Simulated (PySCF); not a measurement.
Compound: 3-methyl-1,4-pentadiene, C6H10.
Atom-mapped SMILES: `[CH2:1]=[CH:2][CH:3]([CH3:4])[CH:5]=[CH2:6]` (hydrogens: H7, H8 on C1; H9 on C2; H10 on C3; H11, H12, H13 on C4; H14 on C5; H15, H16 on C6)

Cartesian coordinates in Å at the PBE0-D3(BJ)/def2-SVP level; atoms count from 1:
```
atom  x, y, z in Å
C1     1.9049   -0.4865    1.4561
C2     0.8821   -0.8339    0.6738
C3     0.0232    0.0894   -0.1532
C4     0.4912    1.5401   -0.1541
C5    -1.4032   -0.0176    0.3208
C6    -2.4159   -0.5212   -0.3847
H7     2.4568   -1.2373    2.0275
H8     2.2372    0.5503    1.5572
H9     0.5934   -1.8909    0.6190
H10    0.0500   -0.2902   -1.1917
H11   -0.1467    2.1482   -0.8115
H12    0.4410    1.9761    0.8565
H13    1.5302    1.6237   -0.5073
H14   -1.5842    0.3501    1.3397
H15   -2.2697   -0.9009   -1.4016
H16   -3.4284   -0.5730    0.0242
```

The closed-shell ground state was solved at several levels (PySCF, density fitting, gas phase, non-relativistic).

```csv
level,basis functions,HOMO (eV),LUMO (eV),gap (eV),dipole (D)
OPBE/pcSseg-1,152,-6.16,-0.98,5.18,0.24
PBE0/6-31G*,104,-7.00,0.34,7.34,0.16
LDA/pcSseg-1,152,-6.39,-1.36,5.03,0.22
KT3/pcSseg-1,152,-6.18,-1.04,5.14,0.22
mPW1PW91/pcSseg-1,152,-7.33,-0.11,7.22,0.22
KT2/pcSseg-1,152,-6.20,-1.11,5.09,0.22
BP86/pcSseg-1,152,-6.30,-1.22,5.08,0.23
PBE0/def2-SVP,134,-7.24,0.04,7.28,0.20
PBE0/pcSseg-1,152,-7.31,-0.10,7.21,0.21
B97-2/pcSseg-1,152,-7.05,-0.14,6.91,0.22
"PBE0/6-311+G(2d,p)",222,-7.30,-0.26,7.04,0.24
```

Task: What might PBE/pcSseg-1 (152 basis functions) give for the same quantities?

Result: HOMO -6.21 eV, LUMO -1.12 eV, gap 5.09 eV, dipole 0.22 D.

Task: Over all these levels, which gives the widest orbital gap and which the narrowest?

Result: PBE0/6-31G* (global hybrid, 25 % exact exchange) has the widest, 7.34 eV, and LDA/pcSseg-1 (LDA) the narrowest, 5.03 eV. Functional and basis both differ between the two, so the spread mixes both effects.

Task: How much does the basis alone move the frontier levels among the 4 PBE0 rows?

Result: The HOMO by 0.31 eV and the LUMO by 0.60 eV. By rising basis size (HOMO, LUMO in eV): 6-31G* -7.00, 0.34; def2-SVP -7.24, 0.04; pcSseg-1 -7.31, -0.10; 6-311+G(2d,p) -7.30, -0.26.

Task: In the pcSseg-1 basis, how does the gap go with the fixed share of exact exchange?

Result: LDA (0 %) 5.03 eV; BP86 (0 %) 5.08 eV; KT2 (0 %) 5.09 eV; PBE (0 %) 5.09 eV; KT3 (0 %) 5.14 eV; OPBE (0 %) 5.18 eV; B97-2 (21 %) 6.91 eV; PBE0 (25 %) 7.21 eV; mPW1PW91 (25 %) 7.22 eV. Each rise in the share widens the gap here.

Task: How far do the dipole and the HOMO energy spread over the levels?

Result: The dipole runs from 0.16 to 0.24 D (mean 0.22 D) and the HOMO from -7.33 to -6.16 eV.

One conformer stands for the species.

Run times: 12 timed runs behind this (inputs of 16 atoms) took 10 to 32 s of wall time each (median 17 s), on one thread (processor not recorded). For example: PBE0/6-31G* NMR shielding, 10 s; B97-2/pcSseg-1 NMR shielding, 15 s; PBE0/def2-SVP NMR shielding, 16 s; PBE/pcSseg-1 NMR shielding, 18 s; KT2/pcSseg-1 NMR shielding, 25 s; PBE0/6-311+G(2d,p) NMR shielding, 32 s. Each time covers all that its run computed.
